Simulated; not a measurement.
**C2H4N with multiplicity 2: two geometries relaxed**

Aim: relax the geometries before and after the reaction (H-abstraction), and see whether they are two minima and how far apart in energy. Meant to form: H1–C3; to break: C2–H1. The start is a guess near the saddle point, from which both ends are pulled out.

Program: an electronic-structure code. Level of theory: UKS r2SCAN-D4/6-31G*. These are calculated values, not measurements.

**1. Starting point**

Bond lengths: C3–N4 1.139 Å, C2–H5 1.076 Å, C2–H6 1.078 Å, C2–H7 1.076 Å. Angles: H5–C2–H6 113.8°, H5–C2–H7 113.9°, H6–C2–H7 113.9°.

Coordinates:

```xyz
7

H    -0.2808   -0.1201   -0.1764
C     0.8930    0.2884    0.4506
C    -1.4841   -0.5000   -0.7680
N    -2.4898   -0.7766   -1.2268
H     1.1573   -0.5303    1.0974
H     0.6153    1.1871    0.9771
H     1.5890    0.4515   -0.3540
```

**2. A restrained relaxation towards end A**

Springs on the bonds that form and break draw the guess towards this end; the thresholds are loose.

input.yaml

```yaml
crystal:
  periodic: [false, false, false]
  atoms:
    - { symbol: H, position_ang: [-0.2808, -0.1201, -0.1764] }
    - { symbol: C, position_ang: [0.893, 0.2884, 0.4506] }
    - { symbol: C, position_ang: [-1.4841, -0.5, -0.768] }
    - { symbol: "N", position_ang: [-2.4898, -0.7766, -1.2268] }
    - { symbol: H, position_ang: [1.1573, -0.5303, 1.0974] }
    - { symbol: H, position_ang: [0.6153, 1.1871, 0.9771] }
    - { symbol: H, position_ang: [1.589, 0.4515, -0.354] }
magnetization:
  spin_polarized: true
  initial_magnetization: 1
basis:
  gaussian: { orbitals: "6-31G*" }
hamiltonian:
  xc: r2scan
  dispersion: d4
relax:
  f_tol: 0.15
  max_steps: 25
  restrain:
    - { distance: [0, 2], at: 2.37, k: 30.0 }
    - { distance: [1, 0], at: 1.07, k: 30.0 }
```

Run with:

```
$ dft run input.yaml --threads 2 --pin off --max-ram 3072MiB --backend cpu --events-out ev --progress --plain --runs-dir out
```

Standard output, cut to the lines that bear on the results:

```text
Warning: RAYON_NUM_THREADS=2 ignored (pool sized by the plan → 2); use --threads N
[...]
Functional definition: r2SCAN
[...]
686 factors; their error is unknown
[...]
mean field -3623.10698583 eV, -133.1467258992 hartree, gradient 2.5e-5 eV, S^2 0.762381; 0 other end points of the search recorded, 0 dependent functions left out
[...]
reference -3623.10699126 eV, -133.1467260988 hartree; 12, 11 occupied and 41, 42 virtual orbitals, 686 factors
relax step   1: F+E_penalty+E_count = -3623.12469635 eV  Δ(F+E_penalty+E_count) = +0.000e0 eV  max|allowed force component| = 4.639e0 eV/Å  E_restraint = 15.85480463 eV  max|allowed force component, restraints' pulls added| = 3.246e1 eV/Å  Δτ_max = 0.0000 Å  (35 SCF iters, accepted)
[...]
relax step   7: F+E_penalty+E_count = -3622.99017040 eV  Δ(F+E_penalty+E_count) = -2.180e-2 eV  max|allowed force component| = 5.638e-1 eV/Å  E_restraint = 0.00367752 eV  max|allowed force component, restraints' pulls added| = 5.965e-1 eV/Å  Δτ_max = 0.0379 Å  (42 SCF iters, accepted)
[...]
relax step   8: F+E_penalty+E_count = -3622.99651493 eV  Δ(F+E_penalty+E_count) = -6.345e-3 eV  max|allowed force component| = 4.409e-1 eV/Å  E_restraint = 0.00377149 eV  max|allowed force component, restraints' pulls added| = 5.329e-2 eV/Å  Δτ_max = 0.1394 Å  (46 SCF iters, accepted)
  distance H 0 - C 2 = 2.3669 Å
  distance C 1 - H 0 = 1.0856 Å
686 factors; their error is unknown
[...]
mean field -3622.98145849 eV, -133.1421128546 hartree, gradient 1.1e-5 eV, S^2 0.762113; 3 other end points of the search recorded, 0 dependent functions left out
[...]
reference -3622.98146433 eV, -133.1421130692 hartree; 12, 11 occupied and 41, 42 virtual orbitals, 686 factors
Total energy: -3622.99652077 eV, -133.1426663832 hartree
Atom 0 at     0.125761    -0.053014    -0.049025 Å, force    -0.440902    -0.182688    -0.269326 eV/Å
Atom 1 at     0.991523     0.315507     0.492335 Å, force     0.394079     0.148696     0.232402 eV/Å
Atom 2 at    -1.913289    -0.715862    -1.051589 Å, force     0.026762     0.026921     0.029404 eV/Å
Atom 3 at    -3.028324    -0.853337    -1.398741 Å, force     0.030139    -0.003820     0.002703 eV/Å
Atom 4 at     1.322477    -0.452468     1.196485 Å, force     0.000456     0.003491    -0.004660 eV/Å
Atom 5 at     0.713503     1.223019     1.033570 Å, force    -0.007026     0.009509     0.003257 eV/Å
Atom 6 at     1.788250     0.536156    -0.223135 Å, force    -0.003508    -0.002109     0.006220 eV/Å
Dipole moment:     0.361261     0.068070     0.134953 e Å
```

It took 9 s on 2 threads of Intel Xeon Platinum 8488C (Sapphire Rapids), shared host; peak memory 0.17 GiB.

Step by step:

```
step  energy from step 1 (eV)  largest force component (eV/Å)
   1                   0.0000                          4.6393
   2                   0.2365                          6.9508
   3                   0.4849                          4.8783
   4                   0.3072                          2.3216
   5                   0.1620                          1.5309
   6                   0.1563                          2.2114
   7                   0.1345                          0.5638
   8                   0.1282                          0.4409
```

Step 1 is the start. Energies and forces in the table leave out the springs, which the log lists apart; the run stops on the force with the springs' pull added.

After: Bond lengths: H1–C2 1.086 Å, C3–N4 1.176 Å, C2–H5 1.093 Å, C2–H6 1.093 Å, C2–H7 1.093 Å. Angles: H1–C2–H5 108.9°, H1–C2–H6 109.0°, H1–C2–H7 108.9°, H5–C2–H6 110.0°, H5–C2–H7 110.0°, H6–C2–H7 110.0°.

Pairs that crossed the distance rule for bonds on the way: came closer H1–C2.

**3. Relaxing end A**

It starts where the restrained run ended.

input.yaml

```yaml
crystal:
  periodic: [false, false, false]
  atoms:
    - { symbol: H, position_ang: [0.125761, -0.053014, -0.049025] }
    - { symbol: C, position_ang: [0.991523, 0.315507, 0.492335] }
    - { symbol: C, position_ang: [-1.913289, -0.715862, -1.051589] }
    - { symbol: "N", position_ang: [-3.028324, -0.853337, -1.398741] }
    - { symbol: H, position_ang: [1.322477, -0.452468, 1.196485] }
    - { symbol: H, position_ang: [0.713503, 1.223019, 1.03357] }
    - { symbol: H, position_ang: [1.78825, 0.536156, -0.223135] }
magnetization:
  spin_polarized: true
  initial_magnetization: 1
basis:
  gaussian: { orbitals: "6-31G*" }
hamiltonian:
  xc: r2scan
  dispersion: d4
relax:
  f_tol: 0.03
  max_steps: 50
```

Run with:

```
$ dft run input.yaml --threads 2 --pin off --max-ram 3072MiB --backend cpu --events-out ev --progress --plain --runs-dir out
```

Standard output, cut to the lines that bear on the results:

```text
Warning: RAYON_NUM_THREADS=2 ignored (pool sized by the plan → 2); use --threads N
[...]
Functional definition: r2SCAN
[...]
686 factors; their error is unknown
[...]
mean field -3622.98146636 eV, -133.1421131438 hartree, gradient 7.1e-5 eV, S^2 0.762113; 2 other end points of the search recorded, 0 dependent functions left out
[...]
reference -3622.98147223 eV, -133.1421133596 hartree; 12, 11 occupied and 41, 42 virtual orbitals, 686 factors
relax step   1: F+E_penalty+E_count = -3622.99652280 eV  Δ(F+E_penalty+E_count) = +0.000e0 eV  max|allowed force component| = 4.409e-1 eV/Å  Δτ_max = 0.0000 Å  (57 SCF iters, accepted)
[...]
relax step   4: F+E_penalty+E_count = -3623.10630643 eV  Δ(F+E_penalty+E_count) = -6.170e-2 eV  max|allowed force component| = 1.028e0 eV/Å  Δτ_max = 0.1955 Å  (39 SCF iters, accepted)
[...]
mean field -3623.87004787 eV, -133.1747679119 hartree, gradient 1.2e-5 eV, S^2 0.755874; 1 other end points of the search recorded, 0 dependent functions left out
[...]
reference -3623.87005370 eV, -133.1747681260 hartree; 12, 11 occupied and 41, 42 virtual orbitals, 686 factors
Total energy: -3623.88586879 eV, -133.1753493200 hartree
Atom 0 at    -0.748989    -0.261623    -0.401991 Å, force    -0.010391    -0.001805    -0.003491 eV/Å
Atom 1 at     1.241613     0.407141     0.633089 Å, force     0.000464     0.004510     0.005982 eV/Å
Atom 2 at    -1.683178    -0.553802    -0.860649 Å, force    -0.012991    -0.003481    -0.005255 eV/Å
Atom 3 at    -2.687894    -0.866116    -1.351393 Å, force     0.016530     0.003790     0.006198 eV/Å
Atom 4 at     1.326926    -0.511214     1.203007 Å, force     0.000968    -0.001749     0.001422 eV/Å
Atom 5 at     0.776385     1.277117     1.083072 Å, force     0.002291    -0.001755    -0.000512 eV/Å
Atom 6 at     1.775037     0.508499    -0.305236 Å, force     0.003129     0.000489    -0.004344 eV/Å
Dipole moment:     0.649409     0.205159     0.321359 e Å
```

Run time: 14 s. Hardware: 2 threads of Intel Xeon Platinum 8488C (Sapphire Rapids), shared host; peak memory 0.17 GiB.

Step by step:

```
step  energy from step 1 (eV)  largest force component (eV/Å)
   1                   0.0000                          0.4409
   2                  -0.0158                          1.2122
   3                  -0.0481                          0.5554
   4                  -0.1098                          1.0284
   5                  -0.1494                          0.8020
   6                  -0.2405                          2.1787
   7                  -0.4739                          1.3197
   8                  -0.7355                          1.3625
   9                  -0.8392                          0.4564
  10                  -0.8740                          0.3143
  11                  -0.8879                          0.0325
  12                  -0.8888                          0.0182
 13x                  -0.8872                          0.0974
  14                  -0.8893                          0.0165
```

Step 1 is the start. 1 step was tried and not accepted (marked x).

After: Bond lengths: H1–C3 1.081 Å, C3–N4 1.161 Å, C2–H5 1.084 Å, C2–H6 1.084 Å, C2–H7 1.084 Å. Angles: H1–C3–N4 179.9°, H5–C2–H6 119.7°, H5–C2–H7 119.7°, H6–C2–H7 119.7°.

Pairs that crossed the distance rule for bonds on the way: came closer H1–C3; moved apart H1–C2.

**4. Pulling towards end B**

Springs on the bonds that form and break draw the guess towards this end; the thresholds are loose.

input.yaml

```yaml
crystal:
  periodic: [false, false, false]
  atoms:
    - { symbol: H, position_ang: [-0.2808, -0.1201, -0.1764] }
    - { symbol: C, position_ang: [0.893, 0.2884, 0.4506] }
    - { symbol: C, position_ang: [-1.4841, -0.5, -0.768] }
    - { symbol: "N", position_ang: [-2.4898, -0.7766, -1.2268] }
    - { symbol: H, position_ang: [1.1573, -0.5303, 1.0974] }
    - { symbol: H, position_ang: [0.6153, 1.1871, 0.9771] }
    - { symbol: H, position_ang: [1.589, 0.4515, -0.354] }
magnetization:
  spin_polarized: true
  initial_magnetization: 1
basis:
  gaussian: { orbitals: "6-31G*" }
hamiltonian:
  xc: r2scan
  dispersion: d4
relax:
  f_tol: 0.15
  max_steps: 25
  restrain:
    - { distance: [0, 2], at: 1.07, k: 30.0 }
    - { distance: [1, 0], at: 2.37, k: 30.0 }
output:
  orbitals: {}
```

Run with:

```
$ dft run input.yaml --threads 2 --pin off --max-ram 3072MiB --backend cpu --events-out ev --progress --plain --runs-dir out
```

Standard output:

```text
Warning: RAYON_NUM_THREADS=2 ignored (pool sized by the plan → 2); use --threads N
The last accepted step is kept in <dir> (removed where the run ends without a failure and the disk answers)
Engine: dft, x86_64-unknown-linux-gnu
Functional definition: r2SCAN
  parameter k0 = 0.174
  parameter k1 = 0.065
  parameter a1 = 4.9479
  exchange = r2scan_x(k0 = k0, k1 = k1, a1 = a1)
  correlation = r2scan_c
686 factors; their error is unknown
mean field evaluation 1: about -3617.4681 eV, gradient 3.6e1 eV
mean field evaluation 2: about -3589.2355 eV, gradient 7.9e1 eV
mean field evaluation 4: about -3623.0430 eV, gradient 4.1e0 eV
mean field evaluation 8: about -3623.1407 eV, gradient 2.3e-1 eV
mean field evaluation 16: about -3623.1070 eV, gradient 1.3e-3 eV
mean field -3623.10698583 eV, -133.1467258992 hartree, gradient 2.5e-5 eV, S^2 0.762381; 0 other end points of the search recorded, 0 dependent functions left out
the calculation of the forces begins
reference -3623.10699126 eV, -133.1467260988 hartree; 12, 11 occupied and 41, 42 virtual orbitals, 686 factors
relax step   1: F+E_penalty+E_count = -3623.12469635 eV  Δ(F+E_penalty+E_count) = +0.000e0 eV  max|allowed force component| = 4.639e0 eV/Å  E_restraint = 15.91693381 eV  max|allowed force component, restraints' pulls added| = 3.410e1 eV/Å  Δτ_max = 0.0000 Å  (35 SCF iters, accepted)
  distance H 0 - C 2 = 1.3936 Å
  distance C 1 - H 0 = 1.3921 Å
these checks for a lower state are left out or cut short: starts, cluster_reference, orbital_swaps, neighbouring_geometries, increment
686 factors; their error is unknown
mean field -3623.64184502 eV, -133.1663816117 hartree, gradient 2.6e-5 eV, S^2 0.756572; 0 other end points of the search recorded, 0 dependent functions left out
the calculation of the forces begins
reference -3623.64185052 eV, -133.1663818138 hartree; 12, 11 occupied and 41, 42 virtual orbitals, 686 factors
relax step   2: F+E_penalty+E_count = -3623.65917981 eV  Δ(F+E_penalty+E_count) = -5.345e-1 eV  max|allowed force component| = 1.615e0 eV/Å  E_restraint = 6.18554086 eV  max|allowed force component, restraints' pulls added| = 2.040e1 eV/Å  Δτ_max = 0.1949 Å  (43 SCF iters, accepted)
  distance H 0 - C 2 = 1.1764 Å
  distance C 1 - H 0 = 1.7367 Å
these checks for a lower state are left out or cut short: starts, cluster_reference, orbital_swaps, neighbouring_geometries, increment
686 factors; their error is unknown
mean field evaluation 32: about -3623.6753 eV, gradient 1.5e-1 eV
mean field -3623.67535150 eV, -133.1676129524 hartree, gradient 2.7e-5 eV, S^2 0.756049; 0 other end points of the search recorded, 0 dependent functions left out
the calculation of the forces begins
reference -3623.67535714 eV, -133.1676131596 hartree; 12, 11 occupied and 41, 42 virtual orbitals, 686 factors
relax step   3: F+E_penalty+E_count = -3623.69234620 eV  Δ(F+E_penalty+E_count) = -3.317e-2 eV  max|allowed force component| = 3.039e0 eV/Å  E_restraint = 1.03441007 eV  max|allowed force component, restraints' pulls added| = 6.333e0 eV/Å  Δτ_max = 0.1944 Å  (45 SCF iters, accepted)
  distance H 0 - C 2 = 1.0040 Å
  distance C 1 - H 0 = 2.1158 Å
these checks for a lower state are left out or cut short: starts, cluster_reference, orbital_swaps, neighbouring_geometries, increment
686 factors; their error is unknown
mean field -3623.75935275 eV, -133.1706999413 hartree, gradient 2.7e-5 eV, S^2 0.755672; 0 other end points of the search recorded, 0 dependent functions left out
the calculation of the forces begins
reference -3623.75935862 eV, -133.1707001568 hartree; 12, 11 occupied and 41, 42 virtual orbitals, 686 factors
relax step   4: F+E_penalty+E_count = -3623.77530733 eV  Δ(F+E_penalty+E_count) = -8.296e-2 eV  max|allowed force component| = 1.729e0 eV/Å  E_restraint = 0.04032453 eV  max|allowed force component, restraints' pulls added| = 2.993e0 eV/Å  Δτ_max = 0.1940 Å  (35 SCF iters, accepted)
  distance H 0 - C 2 = 1.1181 Å
  distance C 1 - H 0 = 2.3893 Å
these checks for a lower state are left out or cut short: starts, cluster_reference, orbital_swaps, neighbouring_geometries, increment
686 factors; their error is unknown
mean field -3623.86690094 eV, -133.1746522644 hartree, gradient 2.6e-5 eV, S^2 0.755985; 0 other end points of the search recorded, 0 dependent functions left out
the calculation of the forces begins
reference -3623.86690675 eV, -133.1746524780 hartree; 12, 11 occupied and 41, 42 virtual orbitals, 686 factors
relax step   5: F+E_penalty+E_count = -3623.88271606 eV  Δ(F+E_penalty+E_count) = -1.074e-1 eV  max|allowed force component| = 1.884e-1 eV/Å  E_restraint = 0.00126687 eV  max|allowed force component, restraints' pulls added| = 2.576e-1 eV/Å  Δτ_max = 0.0993 Å  (37 SCF iters, accepted)
  distance H 0 - C 2 = 1.0778 Å
  distance C 1 - H 0 = 2.3652 Å
these checks for a lower state are left out or cut short: starts, cluster_reference, orbital_swaps, neighbouring_geometries, increment
686 factors; their error is unknown
mean field -3623.86976591 eV, -133.1747575499 hartree, gradient 9.9e-6 eV, S^2 0.755870; 0 other end points of the search recorded, 0 dependent functions left out
the calculation of the forces begins
reference -3623.86977174 eV, -133.1747577642 hartree; 12, 11 occupied and 41, 42 virtual orbitals, 686 factors
relax step   6: F+E_penalty+E_count = -3623.88550197 eV  Δ(F+E_penalty+E_count) = -2.786e-3 eV  max|allowed force component| = 1.496e-1 eV/Å  E_restraint = 0.00048459 eV  max|allowed force component, restraints' pulls added| = 5.163e-3 eV/Å  Δτ_max = 0.0353 Å  (36 SCF iters, accepted)
  distance H 0 - C 2 = 1.0757 Å
  distance C 1 - H 0 = 2.3698 Å
686 factors; their error is unknown
mean field evaluation 64: about -3623.8971 eV, gradient 7.2e-1 eV
mean field -3623.86976591 eV, -133.1747575499 hartree, gradient 1.1e-5 eV, S^2 0.755870; 1 other end points of the search recorded, 0 dependent functions left out
the calculation of the forces begins
reference -3623.86977174 eV, -133.1747577642 hartree; 12, 11 occupied and 41, 42 virtual orbitals, 686 factors
Total energy: -3623.88550781 eV, -133.1753360541 hartree
Atom 0 at    -0.763511    -0.270325    -0.408467 Å, force     0.149631     0.047181     0.074267 eV/Å
Atom 1 at     1.250828     0.410413     0.637899 Å, force    -0.000625    -0.000015    -0.001537 eV/Å
Atom 2 at    -1.693600    -0.557965    -0.865941 Å, force    -0.147547    -0.041864    -0.068282 eV/Å
Atom 3 at    -2.699268    -0.865568    -1.357060 Å, force    -0.002530    -0.003948    -0.004623 eV/Å
Atom 4 at     1.337729    -0.507812     1.207547 Å, force     0.000683    -0.005163     0.002697 eV/Å
Atom 5 at     0.789757     1.281176     1.090078 Å, force    -0.002091     0.003369     0.001160 eV/Å
Atom 6 at     1.777965     0.510082    -0.304157 Å, force     0.002480     0.000439    -0.003681 eV/Å
Dipole moment:     0.646207     0.201930     0.319765 e Å
```

Wall time 6.8 s (2 threads of Intel Xeon Platinum 8488C (Sapphire Rapids), shared host); peak memory 0.17 GiB.

The steps of the relaxation:

```
step  energy from step 1 (eV)  largest force component (eV/Å)
   1                   0.0000                          4.6393
   2                  -0.5345                          1.6148
   3                  -0.5676                          3.0394
   4                  -0.6506                          1.7292
   5                  -0.7580                          0.1884
   6                  -0.7608                          0.1496
```

Step 1 is the start. Energies and forces in the table leave out the springs, which the log lists apart; the run stops on the force with the springs' pull added.

After: Bond lengths: H1–C3 1.076 Å, C3–N4 1.161 Å, C2–H5 1.084 Å, C2–H6 1.084 Å, C2–H7 1.084 Å. Angles: H1–C3–N4 179.8°, H5–C2–H6 119.7°, H5–C2–H7 119.7°, H6–C2–H7 119.7°.

Pairs that crossed the distance rule for bonds on the way: came closer H1–C3.

**5. Relaxing end B**

It starts where the restrained run ended.

input.yaml

```yaml
crystal:
  periodic: [false, false, false]
  atoms:
    - { symbol: H, position_ang: [-0.763511, -0.270325, -0.408467] }
    - { symbol: C, position_ang: [1.250828, 0.410413, 0.637899] }
    - { symbol: C, position_ang: [-1.6936, -0.557965, -0.865941] }
    - { symbol: "N", position_ang: [-2.699268, -0.865568, -1.35706] }
    - { symbol: H, position_ang: [1.337729, -0.507812, 1.207547] }
    - { symbol: H, position_ang: [0.789757, 1.281176, 1.090078] }
    - { symbol: H, position_ang: [1.777965, 0.510082, -0.304157] }
magnetization:
  spin_polarized: true
  initial_magnetization: 1
basis:
  gaussian: { orbitals: "6-31G*" }
hamiltonian:
  xc: r2scan
  dispersion: d4
relax:
  f_tol: 0.03
  max_steps: 50
output:
  orbitals: {}
```

Run with:

```
$ dft run input.yaml --threads 2 --pin off --max-ram 3072MiB --backend cpu --events-out ev --progress --plain --runs-dir out
```

Standard output, cut to the lines that bear on the results:

```text
Warning: RAYON_NUM_THREADS=2 ignored (pool sized by the plan → 2); use --threads N
[...]
Functional definition: r2SCAN
[...]
686 factors; their error is unknown
[...]
mean field -3623.86976757 eV, -133.1747576111 hartree, gradient 6.8e-5 eV, S^2 0.755871; 0 other end points of the search recorded, 0 dependent functions left out
[...]
reference -3623.86977341 eV, -133.1747578255 hartree; 12, 11 occupied and 41, 42 virtual orbitals, 686 factors
relax step   1: F+E_penalty+E_count = -3623.88550364 eV  Δ(F+E_penalty+E_count) = +0.000e0 eV  max|allowed force component| = 1.497e-1 eV/Å  Δτ_max = 0.0000 Å  (31 SCF iters, accepted)
[...]
relax step   2: F+E_penalty+E_count = -3623.88591599 eV  Δ(F+E_penalty+E_count) = -4.124e-4 eV  max|allowed force component| = 4.673e-2 eV/Å  Δτ_max = 0.0213 Å  (37 SCF iters, accepted)
[...]
mean field -3623.87019282 eV, -133.1747732388 hartree, gradient 2.8e-5 eV, S^2 0.755863; 1 other end points of the search recorded, 0 dependent functions left out
[...]
reference -3623.87019866 eV, -133.1747734532 hartree; 12, 11 occupied and 41, 42 virtual orbitals, 686 factors
Total energy: -3623.88595785 eV, -133.1753525928 hartree
Atom 0 at    -0.764419    -0.257533    -0.396804 Å, force    -0.010474    -0.004668    -0.006556 eV/Å
Atom 1 at     1.246358     0.408854     0.635426 Å, force     0.004227     0.009004     0.006574 eV/Å
Atom 2 at    -1.692285    -0.556185    -0.863882 Å, force     0.003235     0.006453     0.007117 eV/Å
Atom 3 at    -2.690451    -0.874774    -1.363599 Å, force     0.006117    -0.001156    -0.000088 eV/Å
Atom 4 at     1.331635    -0.510663     1.203567 Å, force    -0.001970    -0.001695    -0.000515 eV/Å
Atom 5 at     0.799974     1.284023     1.094700 Å, force     0.000616    -0.007742    -0.005565 eV/Å
Atom 6 at     1.769088     0.506279    -0.309509 Å, force    -0.001750    -0.000196    -0.000966 eV/Å
Dipole moment:     0.646651     0.208320     0.325742 e Å
```

It took 3.8 s on 2 threads of Intel Xeon Platinum 8488C (Sapphire Rapids), shared host; peak memory 0.17 GiB.

Relaxation path:

```
step  energy from step 1 (eV)  largest force component (eV/Å)
   1                   0.0000                          0.1497
   2                  -0.0004                          0.0467
   3                  -0.0004                          0.0105
```

Step 1 is the start.

After: Bond lengths: H1–C3 1.081 Å, C3–N4 1.161 Å, C2–H5 1.084 Å, C2–H6 1.084 Å, C2–H7 1.084 Å. Angles: H1–C3–N4 179.8°, H5–C2–H6 119.7°, H5–C2–H7 119.7°, H6–C2–H7 119.7°.

**6. What came out**

| quantity | value |
| --- | --- |
| end A | 12 moves, 0.889 eV lower |
| end B | 2 moves, 0.000 eV lower |
| largest difference between the ends | 0.03 Å |
| end B relative to end A | -0.000 eV |

**Reading.** The two relaxations end at one structure, within 0.03 Å: no second minimum was found from this start, which doesn't rule one out.
